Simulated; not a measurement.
Consider the substitution at a C–B bond: `BC=C` + `CCS` → `C=CSCC` + BH₃.

Computed with an electronic-structure code on PBE0-D4/def2-TZVP structures; ΔE is electronic, products minus reactants. CCSD(T)/CBS adds triple-zeta CCSD(T) − MP2 to the extrapolated MP2 energy (def2 sets, frozen cores). This one scheme is used for every species. Functionals use def2-TZVPP. B3LYP here is the variant with VWN-RPA as its local correlation; programs differ in this. Each species was taken in one conformer, which may not be the lowest.

```csv
level,ΔE (kcal/mol),difference from CCSD(T)/CBS
PBE-D4,12.5,-0.9
r2SCAN-D4,12.6,-0.8
ωB97X-V,13.2,-0.2
PBE0,14.4,1.0
B3LYP,15.4,2.0
SCS-MP2/def2-TZVPP,13.0,-0.4
HF/def2-QZVPP,17.2,3.8
HF/CBS(def2),17.2,3.8
MP2/CBS(def2),11.9,-1.5
CCSD/CBS(def2),14.2,0.8
CCSD(T)/CBS,13.4,0
```

Largest T1 diagnostic among the species: 0.011.

In def2-TZVPP, CCSD(T) changes the Hartree–Fock value by −3.5 kcal/mol (the triples alone add −0.8 kcal/mol) and MP2 changes it by −5.0 kcal/mol. The D4 term adds −2.3 kcal/mol with B3LYP and −1.3 kcal/mol with PBE0; it sums over pairs of atoms, weighted by their polarisabilities, and B3LYP, whose exchange is more repulsive, gets the larger term.

CCSD(T)/CBS has its own doubt, a few kJ/mol and more with outer-core shells, so smaller differences from it don't rank the levels.

Wall-clock times of runs on species here (4 to 13 atoms): PBE0-D4/def2-TZVPP single point (4 runs), 0.45 to 6.5 s each on 2 to 4 threads, plus one NVIDIA H100 GPU for one of the runs; PBE0-D4/def2-TZVP vibrational analysis (3 runs), 3.5 to 58 s each on 2 to 4 threads. They ran on AMD EPYC 7R13 or Intel Xeon Platinum 8259CL (where recorded). Some hosts and some GPUs were shared with other jobs. The program was a development build.
